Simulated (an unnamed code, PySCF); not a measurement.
Complex: CH4O (SMILES CO) (first 6 atoms) with CH5N (SMILES CN); geometry from B3LYP-D3(BJ)/def2-TZVP.
(charge 0, multiplicity 1):
```xyz
13

C      0.73666     0.27661     0.26200
O      0.50166    -0.91356     0.98112
H     -0.19379     0.76658    -0.05503
H      1.30309     0.02065    -0.63455
H      1.32656     1.00479     0.83584
H      0.00762    -0.68724     1.79613
C      0.54945     0.05274     4.28761
N     -0.66299    -0.22539     3.50937
H      1.05582     0.91830     3.86008
H      1.22778    -0.79589     4.20230
H      0.36811     0.24910     5.35017
H     -1.30440     0.55806     3.54169
H     -1.15596    -1.02877     3.88134
```

Interaction energies are E(AB) − E(A) − E(B) at the monomers' geometry in the complex; basis-set methods are counterpoise corrected.

Correlated levels freeze the cores. CBS(a, b) extrapolates the correlation energy as X⁻³ and adds the Hartree–Fock energy of set b. Rows in 6-31G* carry no dispersion term and start afresh at each structure (6-31G* with six Cartesian d functions). MP2/6-31G* freezes PySCF's default core.

Run with the unnamed code with Gaussian orbitals; PySCF for 6-31G* rows, the dispersion terms. Values without a source in brackets are computed.

Task: Estimate the interaction energy that revPBE-D3(BJ)/def2-TZVPPD returns for this input.

Result: -7.8 kcal/mol
